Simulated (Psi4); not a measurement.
C₂H₂Cl (SMILES [CH-]=CCl), charge -1, singlet, at the geometry of the source list (a gas-phase anion, which may not be bound at this level), atoms displaced at random by about 0.03 Å a coordinate; HF/cc-pVDZ, gradient (Psi4 1.11).

Psi4 was given this input:
```
memory 2 GB

molecule {
-1 1
C    -0.30110318   -0.17867468   -0.02532892
C     0.97695770    0.13519787    0.07414826
Cl   -0.92698807   -1.74323116   -0.01125698
H    -1.06690448    0.62705555   -0.01162204
H     1.34826343    1.16414069   -0.02563831
symmetry c1
no_reorient
no_com
}

set {
  basis cc-pvdz
}

gradient('scf')
print_variables()
```

It wrote (shortened):

```
gradient() will perform analytic gradient computation.

   => Loading Basis Set <=

    Name: CC-PVDZ
    Role: ORBITAL
    Keyword: BASIS

         ---------------------------------------------------------
                                   SCF
               by Justin Turney, Rob Parrish, Andy Simmonett
                          and Daniel G. A. Smith
                              RHF Reference
         ---------------------------------------------------------

  ==> Geometry <==

    Molecular point group: c1
    Full point group: C1

    Geometry (in Angstrom), charge = -1, multiplicity = 1:

       Center              X                  Y                   Z               Mass
    ------------   -----------------  -----------------  -----------------  -----------------
         C           -0.301103180000    -0.178674680000    -0.025328920000    12.000000000000
         C            0.976957700000     0.135197870000     0.074148260000    12.000000000000
         CL          -0.926988070000    -1.743231160000    -0.011256980000    34.968852682000
         H           -1.066904480000     0.627055550000    -0.011622040000     1.007825032230
         H            1.348263430000     1.164140690000    -0.025638310000     1.007825032230

  Running in c1 symmetry.

  Rotational constants: A =      1.73822  B =      0.11658  C =      0.10928 [cm^-1]
  Rotational constants: A =  52110.60118  B =   3495.10851  C =   3276.10435 [MHz]
  Nuclear repulsion =   81.823166499709117

  Charge       = -1
  Multiplicity = 1
  Electrons    = 32
  Nalpha       = 16
  Nbeta        = 16

  ==> Algorithm <==

  SCF Algorithm Type is DF.
  DIIS enabled.
  MOM disabled.
  Fractional occupation disabled.
  Guess Type is SAD.
  Energy threshold   = 1.00e-08
  Density threshold  = 1.00e-08
  Integral threshold = 1.00e-12

  ==> Primary Basis <==

  Basis Set: CC-PVDZ
    Blend: CC-PVDZ
    Number of shells: 26
    Number of basis functions: 56
    Number of Cartesian functions: 59
    Spherical Harmonics?: true
    Max angular momentum: 2

   => Loading Basis Set <=

    Name: (CC-PVDZ AUX)
    Role: JKFIT
    Keyword: DF_BASIS_SCF

  ==> Integral Setup <==

  SCF_SUBTYPE=INCORE selected. In-core MEM_DF algorithm will be used.
  Using in-core AOs.

  ==> MemDFJK: Density-Fitted J/K Matrices <==

    J tasked:                   Yes
    K tasked:                   Yes
    wK tasked:                   No
    Algorithm:                 Core
    Schwarz Cutoff:           1E-12
[...]
  @DF-RHF Final Energy:  -536.28566061831714
    Total Energy =                       -536.2856606183171380
[...]
                          Rob Parrish, Justin Turney,
                       Andy Simmonett, and Alex Sokolov
         ------------------------------------------------------------

  ==> Geometry <==

    Molecular point group: c1
    Full point group: C1

    Geometry (in Angstrom), charge = -1, multiplicity = 1:

       Center              X                  Y                   Z               Mass
    ------------   -----------------  -----------------  -----------------  -----------------
         C           -0.301103180000    -0.178674680000    -0.025328920000    12.000000000000
         C            0.976957700000     0.135197870000     0.074148260000    12.000000000000
         CL          -0.926988070000    -1.743231160000    -0.011256980000    34.968852682000
         H           -1.066904480000     0.627055550000    -0.011622040000     1.007825032230
         H            1.348263430000     1.164140690000    -0.025638310000     1.007825032230

  Nuclear repulsion =   81.823166499709117

  ==> Basis Set <==

  Basis Set: CC-PVDZ
    Blend: CC-PVDZ
    Number of shells: 26
    Number of basis functions: 56
    Number of Cartesian functions: 59
    Spherical Harmonics?: true
    Max angular momentum: 2

  ==> DFJKGrad: Density-Fitted SCF Gradients <==

    Gradient:                    1
    J tasked:                  Yes
    K tasked:                  Yes
    wK tasked:                  No
    Integrals threads:           1
    Schwarz Cutoff:          1E-12
    Fitting Condition:       1E-10

   => Auxiliary Basis Set <=

  Basis Set: (CC-PVDZ AUX)
    Blend: CC-PVDZ-JKFIT
    Number of shells: 102
    Number of basis functions: 298
    Number of Cartesian functions: 342
    Spherical Harmonics?: true
    Max angular momentum: 3

  -Total Gradient:
     Atom            X                  Y                   Z
    ------   -----------------  -----------------  -----------------
       1       -0.019997018991    -0.108206732249    -0.005193418071
       2       -0.037632626644     0.041258969951     0.005801923739
       3        0.025454739808     0.056890206204    -0.002633153828
       4        0.010394081958     0.019761826386     0.006480838840
       5        0.021780823863    -0.009704270308    -0.004456190680

  Variable Map:
  ----------------------------------------------------------------------------
[...]
  Array Variable Map:
  ----------------------------------------------------------------------------
[...]
[...]
```
